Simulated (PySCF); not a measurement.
**BLYP/pc-1 run of C3H4N2 (SMILES C=C(N)C#N)**

What is the vertical singlet–triplet gap of C3H4N2 at BLYP/pc-1? Input form: a Python script.

The calculation is run with PySCF 2.14.0.

## 1. The structure to begin with

C3H4N2 has 9 atoms, charge 0, and is taken as a singlet. As SMILES, `C=C(N)C#N`. The coordinates come from a PBE0-D4/def2-TZVP relaxation. This is one conformer, not always the lowest.

Bond lengths: C1–C2 1.338 Å, C2–N3 1.384 Å, C2–C4 1.436 Å, C4–N5 1.151 Å, C1–H6 1.079 Å, C1–H7 1.083 Å, N3–H8 1.007 Å, N3–H9 1.007 Å. Angles: C1–C2–N3 126.6°, C1–C2–C4 119.2°, N3–C2–C4 114.2°, C2–C4–N5 178.5°, C2–C1–H6 120.3°, C2–C1–H7 121.1°, C2–N3–H8 115.8°, C2–N3–H9 115.1°, H6–C1–H7 118.5°, H8–N3–H9 113.3°.

## 2. The energy at BLYP/pc-1

input.py

```python
from pyscf import gto, dft

mol = gto.M(
    atom='''
C      1.337359     2.053943    -0.462227
C     -0.043842    -0.040440    -0.151556
N      0.605657    -2.137847     1.268006
C     -2.399196    -0.280246    -1.475876
N     -4.309709    -0.498321    -2.491604
H      0.711293     3.521883    -1.731934
H      3.115969     2.303765     0.518919
H     -0.846975    -3.154142     1.957945
H      1.996496    -1.855900     2.536012
''',
    unit='bohr',
    max_memory=1860,
    verbose=3,
    spin=0,
    basis='pc-1',
)

mf = dft.RKS(mol, xc='blyp')
mf.grids.level = 4
mf.conv_tol = 1e-10
mf.kernel()
if not mf.converged:
    mf = mf.newton().run(mf.mo_coeff, mf.mo_occ)

e_final = mf.e_tot
print('Final energy', e_final)
```

Started as:

```console
$ OMP_NUM_THREADS=1 python input.py
```

What it wrote:

```text
converged SCF energy = -226.082253426284
Final energy -226.08225342628444
```

Wall time 14 s (1 thread of Arm Neoverse V2, shared host); peak memory 0.44 GiB.

## 3. The triplet, same level

calc.py

```python
from pyscf import gto, dft

system = gto.M(
    atom='''
C      1.337359     2.053943    -0.462227
C     -0.043842    -0.040440    -0.151556
N      0.605657    -2.137847     1.268006
C     -2.399196    -0.280246    -1.475876
N     -4.309709    -0.498321    -2.491604
H      0.711293     3.521883    -1.731934
H      3.115969     2.303765     0.518919
H     -0.846975    -3.154142     1.957945
H      1.996496    -1.855900     2.536012
''',
    unit='bohr',
    basis='pc-1',
    charge=0,
    spin=2,
    verbose=4,
    max_memory=1860,
)

ks = dft.UKS(system)
ks.xc = 'blyp'
ks.grids.level = 4
ks.conv_tol = 1e-10
ks.kernel()
if not ks.converged:
    ks = ks.newton().run(ks.mo_coeff, ks.mo_occ)

e_tot = ks.e_tot
print('E(%s) = %.9f' % ('BLYP', e_tot))
```

Started as:

```console
$ OMP_NUM_THREADS=1 python calc.py
```

What it wrote:

```text
PySCF version 2.14.0

[... 60 lines left out ...]
[... the frontier-level lines of each cycle are left out ...]
[... 5 lines left out ...]
[... 5 lines left out ...]
[... 5 lines left out ...]
[... 5 lines left out ...]
[... 5 lines left out ...]
[... 5 lines left out ...]
[... 5 lines left out ...]
[... 5 lines left out ...]
[... 5 lines left out ...]
[... 5 lines left out ...]

cycle= 11 E= -225.956653758768  delta_E= -1.3e-07  |g|= 8.3e-05  |ddm|= 0.000717


cycle= 12 E= -225.956653764593  delta_E= -5.82e-09  |g|= 5.35e-05  |ddm|= 0.000223


cycle= 13 E= -225.956653766507  delta_E= -1.91e-09  |g|= 1.5e-05  |ddm|= 7.2e-05


cycle= 14 E= -225.956653766705  delta_E= -1.98e-10  |g|= 1.26e-05  |ddm|= 3.3e-05


cycle= 15 E= -225.956653766779  delta_E= -7.46e-11  |g|= 5.69e-06  |ddm|= 1.43e-05


Extra cycle  E= -225.956653766692  delta_E= 8.74e-11  |g|= 1.47e-05  |ddm|= 1.82e-05
converged SCF energy = -225.956653766692  <S^2> = 2.0049679  2S+1 = 3.0033101
E(BLYP) = -225.956653767
```

Wall time 31 s (1 thread of Arm Neoverse V2, shared host); peak memory 0.47 GiB.

## 4. Outcome

Level: BLYP/pc-1.

| quantity | value |
| --- | --- |
| singlet: total energy | -226.08225 Eh |
| singlet: dipole moment | 4.08 D |
| singlet: HOMO energy | -5.56 eV |
| singlet: LUMO energy | -1.69 eV |
| singlet: HOMO–LUMO gap | 3.88 eV |
| triplet: total energy | -225.95665 Eh |
| triplet: dipole moment | 5.41 D |
| triplet: HOMO energy (highest over α and β) | -2.26 eV |
| triplet: ⟨S²⟩ | 2.005 |
| vertical energy of the triplet above the singlet | 3.418 eV |

What this shows: At this shape the triplet lies 3.42 eV (79 kcal/mol) above the singlet. Mulliken charges (triplet) run from -0.23 on N3 to +0.18 on H8.
